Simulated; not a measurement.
Which isomer of H3OSi gives these data?

These gas-phase data were calculated for one isomer of H3OSi at PBE0-D4/def2-TZVP (harmonic, unscaled wavenumbers; equilibrium rotational constants with average atomic masses):

```
rotational constants            : 84.66, 14.75, 14.74 GHz
all wavenumbers above 1500 cm⁻¹ : 2230, 2227, 2178
dipole moment                   : 1.70 D (PBE0/def2-TZVPD)
```

Candidates:

(1) `O[SiH2]`, a doublet
(2) `[O][SiH3]`, a doublet

Q: Assign the data to one candidate and say why.

A: Candidate (2). No mode falls between 3300 and 4000 cm⁻¹, where the O–H stretch of (1) would stand.

The same quantities for all candidates:

```tsv
	rotational constants (GHz)	wavenumbers above 1500 cm⁻¹	dipole (D)	E above the lowest, PBE0-D4/def2-TZVP (kcal/mol)
(1)	110.9, 15.09, 13.97	3920, 2215, 2146	1.28	0.0
(2)	84.66, 14.75, 14.74	2230, 2227, 2178	1.70	27.0
```

Harmonic stretches to hydrogen usually lie a few per cent above observed fundamentals. Each candidate is one conformer. Open shells are spin-unrestricted. Programs: an electronic-structure code.

Cost: 6 timed runs behind this (inputs of 5 atoms) took 5.4 s to 1.7 min of wall time each (median 63 s), on 2 threads of Intel Xeon at 2.5 GHz (Skylake/Cascade Lake). The hosts were shared with other jobs. The program was a development build.
